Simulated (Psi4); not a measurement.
# CH7AlSi (SMILES [CH3][AlH][SiH3]): B3LYP/cc-pVDZ (sweep point 3)

What is the vertical ionisation energy of CH7AlSi at B3LYP/cc-pVDZ (sweep point 3)? 

The results are computed with Psi4 1.11.

4 further runs of the same task are left out: 4 set aside as unsound or not needed.

## (1) The structure to begin with

CH7AlSi: 10 atoms, total charge 0, spin state singlet. As SMILES, `[CH3][AlH][SiH3]`. Geometry: relaxed at PBE0-D4/def2-TZVP.

Bond lengths: C1–Al2 1.953 Å, Al2–Si3 2.461 Å, C1–H4 1.096 Å, C1–H5 1.092 Å, C1–H6 1.096 Å, Al2–H7 1.593 Å, Si3–H8 1.494 Å, Si3–H9 1.494 Å, Si3–H10 1.490 Å. Some angles: C1–Al2–Si3 120.6°, C1–Al2–H7 118.9°, Si3–Al2–H7 120.4°, Al2–C1–H4 110.5°, Al2–C1–H5 113.7°, Al2–C1–H6 110.2°, Al2–Si3–H8 110.9°, Al2–Si3–H9 110.7°, Al2–Si3–H10 114.1°, H4–C1–H5 108.0°.

## (2) The energy at B3LYP/cc-pVDZ (sweep point 3)

Contents of ch7alsi.in:

```
memory 1.6 GB

molecule {
  0 1
  C     -1.428400     0.967200    -0.792400
  Al     0.409100     0.309500    -0.720900
  Si     1.161700    -1.107300     1.145400
  H     -1.909200     0.659300    -1.727500
  H     -2.050600     0.624100     0.036600
  H     -1.438000     2.063000    -0.790400
  H      1.416900     0.709200    -1.887700
  H      0.334900    -2.347600     1.241000
  H      1.000200    -0.395000     2.448500
  H      2.586600    -1.533600     1.050400
  symmetry c1
}

set {
  puream true
  scf_type pk
  dft_radial_points 35
  dft_spherical_points 110
}

energy('b3lyp/cc-pVDZ')
print_variables()
```

On the command line:

```console
$ psi4 -n 1 ch7alsi.in ch7alsi.out
```

ch7alsi.out:

```text
Psi4 1.11 release

   => Loading Basis Set <=

    Name: CC-PVDZ
    Role: ORBITAL
    Keyword: BASIS

         ---------------------------------------------------------
                                   SCF
                              RKS Reference
                        1 Threads,   1525 MiB Core
         ---------------------------------------------------------

  ==> Geometry <==

    Molecular point group: c1
    Full point group: C1

    Geometry (in Angstrom), charge = 0, multiplicity = 1:

       Center              X                  Y                   Z               Mass
    ------------   -----------------  -----------------  -----------------  -----------------
         C           -1.784261729911     1.119118639622    -0.839131947114    12.000000000000
         AL           0.053238270089     0.461418639622    -0.767631947114    26.981538530000
         SI           0.805838270089    -0.955381360378     1.098668052886    27.976926534650
         H           -2.265061729911     0.811218639622    -1.774231947114     1.007825032230
         H           -2.406461729911     0.776018639622    -0.010131947114     1.007825032230
         H           -1.793861729911     2.214918639622    -0.837131947114     1.007825032230
         H            1.061038270089     0.861118639622    -1.934431947114     1.007825032230
         H           -0.020961729911    -2.195681360378     1.194268052886     1.007825032230
         H            0.644338270089    -0.243081360378     2.401768052886     1.007825032230
         H            2.230738270089    -1.381681360378     1.003668052886     1.007825032230

  Running in c1 symmetry.

  Rotational constants: A =      0.53044  B =      0.09159  C =      0.08144 [cm^-1]
  Rotational constants: A =  15902.23897  B =   2745.71553  C =   2441.57726 [MHz]
  Nuclear repulsion =  127.815678252016326

  Charge       = 0
  Multiplicity = 1
  Electrons    = 40
  Nalpha       = 20
  Nbeta        = 20

  ==> Algorithm <==

  SCF Algorithm Type is PK.
  DIIS enabled.
  MOM disabled.
  Fractional occupation disabled.
  Guess Type is SAD.
  Energy threshold   = 1.00e-06
  Density threshold  = 1.00e-06
  Integral threshold = 1.00e-12

  ==> Primary Basis <==

  Basis Set: CC-PVDZ
    Blend: CC-PVDZ
    Number of shells: 43
    Number of basis functions: 85
    Number of Cartesian functions: 88
    Spherical Harmonics?: true
    Max angular momentum: 2

  ==> DFT Potential <==

   => LibXC <=

    Version 7.1.2

   => Composite Functional: B3LYP <=

    B3LYP Hyb-GGA Exchange-Correlation Functional

    Deriv               =              1
    GGA                 =           TRUE
    Meta                =          FALSE

    Exchange Hybrid     =           TRUE
    MP2 Hybrid          =          FALSE

   => Exchange Functionals <=

    0.0800   Slater exchange
    0.7200         Becke 88

   => Exact (HF) Exchange <=

    0.2000               HF

   => Correlation Functionals <=

    0.1900   Vosko, Wilk & Nusair (VWN5_RPA)
    0.8100   Lee, Yang & Parr

   => LibXC Density Thresholds  <==

    XC_HYB_GGA_XC_B3LYP:  1.00E-15

   => Molecular Quadrature <=

    Radial Scheme          =       TREUTLER
    Pruning Scheme         =           NONE
    Nuclear Scheme         =       TREUTLER

    Blocking Scheme        =         OCTREE
    BS radius alpha        =              1
    Pruning alpha          =              1
    Radial Points          =             35
    Spherical Points       =            110
    Total Points           =          37532
    Total Blocks           =            369
    Max Points             =            254
    Max Functions          =             85
    Weights Tolerance      =       1.00E-15

  ==> Integral Setup <==

  Using in-core PK algorithm.
   Calculation information:
      Number of atoms:                  10
      Number of AO shells:              43
      Number of primitives:            157
      Number of atomic orbitals:        88
      Number of basis functions:        85

      Integral cutoff                 1.00e-12
      Number of threads:                 1

  Performing in-core PK
  Using 13362680 doubles for integral storage.
  We computed 414885 shell quartets total.
  Whereas there are 447931 unique shell quartets.

  ==> DiskJK: Disk-Based J/K Matrices <==

    J tasked:                  Yes
    K tasked:                  Yes
    wK tasked:                  No
    Memory [MiB]:             1064
    Schwarz Cutoff:          1E-12

  Cached 100.0% of DFT collocation blocks in 0.078 [GiB].

  Minimum eigenvalue in the overlap matrix is 9.6436648562E-03.
  Reciprocal condition number of the overlap matrix is 1.8676272814E-03.
    Using symmetric orthogonalization.

  ==> Pre-Iterations <==

  SCF Guess: Superposition of Atomic Densities via on-the-fly atomic UHF (no occupation information).

   -------------------------
    Irrep   Nso     Nmo
   -------------------------
     A         85      85
   -------------------------
    Total      85      85
   -------------------------

  ==> Iterations <==

                        Total Energy        Delta E     RMS |[F,P]|

   @RKS iter SAD:  -573.53390636127574   -5.73534e+02   0.00000e+00
   @RKS iter   1:  -573.95593409147659   -4.22028e-01   8.59971e-03 DIIS/ADIIS
   @RKS iter   2:  -573.78297609631613    1.72958e-01   9.93275e-03 DIIS/ADIIS
   @RKS iter   3:  -574.25256283403326   -4.69587e-01   9.51419e-04 DIIS/ADIIS
   @RKS iter   4:  -574.25751690346874   -4.95407e-03   2.99575e-04 DIIS/ADIIS
   @RKS iter   5:  -574.25804506485554   -5.28161e-04   3.58518e-05 DIIS
   @RKS iter   6:  -574.25805321906989   -8.15421e-06   7.18524e-06 DIIS
   @RKS iter   7:  -574.25805357423519   -3.55165e-07   1.82690e-06 DIIS
   @RKS iter   8:  -574.25805359556909   -2.13339e-08   2.90668e-07 DIIS
  Energy and wave function converged.

  ==> Post-Iterations <==

   Electrons on quadrature grid:
      Ntotal   =   39.9992787449 ; deviation = -7.213e-04

    Orbital Energies [Eh]
    ---------------------

    Doubly Occupied:

       1A    -66.116066     2A    -56.050381     3A    -10.162875
       4A     -5.267083     5A     -4.137562     6A     -3.625588
       7A     -3.625487     8A     -3.624666     9A     -2.695496
      10A     -2.687873    11A     -2.687010    12A     -0.682914
      13A     -0.528949    14A     -0.400365    15A     -0.396068
      16A     -0.390562    17A     -0.340485    18A     -0.340452
      19A     -0.290464    20A     -0.260264

    Virtual:

      21A     -0.068200    22A      0.014580    23A      0.021332
      24A      0.058791    25A      0.062928    26A      0.077461
      27A      0.120595    28A      0.121315    29A      0.125466
      30A      0.131673    31A      0.198090    32A      0.204528
      33A      0.233913    34A      0.238300    35A      0.257453
      36A      0.271967    37A      0.286285    38A      0.296153
      39A      0.313758    40A      0.371863    41A      0.414421
      42A      0.449509    43A      0.458517    44A      0.471842
      45A      0.472728    46A      0.487247    47A      0.518665
      48A      0.543798    49A      0.568025    50A      0.576706
      51A      0.651249    52A      0.653893    53A      0.668513
      54A      0.730786    55A      0.801294    56A      0.836526
      57A      0.885813    58A      0.895508    59A      1.072666
      60A      1.109272    61A      1.131789    62A      1.242976
      63A      1.366117    64A      1.384770    65A      1.424177
      66A      1.430229    67A      1.501500    68A      1.542849
      69A      1.550755    70A      1.620806    71A      1.646260
      72A      1.657054    73A      1.675456    74A      1.702718
      75A      1.749551    76A      1.825662    77A      1.877913
      78A      1.973448    79A      1.975251    80A      1.993614
      81A      2.108112    82A      2.123749    83A      2.423425
      84A      2.443081    85A      2.453828

    Final Occupation by Irrep:
              A
    DOCC [    20 ]
    NA   [    20 ]
    NB   [    20 ]

  @RKS Final Energy:  -574.25805359556909

   => Energetics <=

    Nuclear Repulsion Energy =            127.8156782520163262
    One-Electron Energy =               -1048.1092308137638156
    Two-Electron Energy =                 384.4416374692009413
    DFT Exchange-Correlation Energy =     -38.4061385030225821
    Empirical Dispersion Energy =           0.0000000000000000
    VV10 Nonlocal Energy =                  0.0000000000000000
    Total Energy =                       -574.2580535955690948

Computation Completed

Properties will be evaluated at   0.000000,   0.000000,   0.000000 [a0]

Properties computed using the SCF density matrix

 Multipole Moments:

 ------------------------------------------------------------------------------------
     Multipole            Electronic (a.u.)      Nuclear  (a.u.)        Total (a.u.)
 ------------------------------------------------------------------------------------

 L = 1.  Multiply by 2.5417464519 to convert [e a0] to [Debye]
 Dipole X            :          2.0855993           -2.4225707           -0.3369714
 Dipole Y            :         -0.1208699            0.3413707            0.2205008
 Dipole Z            :         -0.9539725            0.7769082           -0.1770643
 Magnitude           :                                                    0.4399114

 ------------------------------------------------------------------------------------

	total time  =         13 seconds =       0.22 minutes

  Variable Map:
  ----------------------------------------------------------------------------
  "CURRENT ENERGY"              =>    -574.258053595569
  "CURRENT REFERENCE ENERGY"    =>    -574.258053595569
  "DD SOLVATION ENERGY"         =>       0.000000000000
  "DFT FUNCTIONAL TOTAL ENERGY" =>    -574.258053595569
  "DFT TOTAL ENERGY"            =>    -574.258053595569
  "DFT VV10 ENERGY"             =>       0.000000000000
  "DFT XC ENERGY"               =>     -38.406138503023
  "GRID ELECTRONS ALPHA"        =>      19.999639372467
  "GRID ELECTRONS BETA"         =>      19.999639372467
  "GRID ELECTRONS TOTAL"        =>      39.999278744933
  "NUCLEAR REPULSION ENERGY"    =>     127.815678252016
  "ONE-ELECTRON ENERGY"         =>   -1048.109230813764
  "PCM POLARIZATION ENERGY"     =>       0.000000000000
  "PE ENERGY"                   =>       0.000000000000
  "SCF ITERATION ENERGY"        =>    -574.258053595569
  "SCF ITERATIONS"              =>       8.000000000000
  "SCF TOTAL ENERGY"            =>    -574.258053595569
  "TWO-ELECTRON ENERGY"         =>     384.441637469201
  "XC GRID RADIAL POINTS"       =>      35.000000000000
  "XC GRID SPHERICAL POINTS"    =>     110.000000000000
  "XC GRID TOTAL POINTS"        =>   37532.000000000000

  Array Variable Map:
  ----------------------------------------------------------------------------
  "CURRENT DIPOLE"              =>      -0.336971393843 ... -0.177064262603 1 by 3
  "SCF DIPOLE"                  =>      -0.336971393843 ... -0.177064262603 1 by 3
  "SCF TOTAL ENERGIES"          =>    -573.533906361276 ... -574.258053595569 1 by 9

    Psi4 run time: 0:00:13.30
```

It took 15 s on 1 thread of Intel Xeon Platinum 8259CL at 2.50GHz (Skylake/Cascade Lake), shared host; peak memory 0.47 GiB.

(Continued in part 2 of 2.)
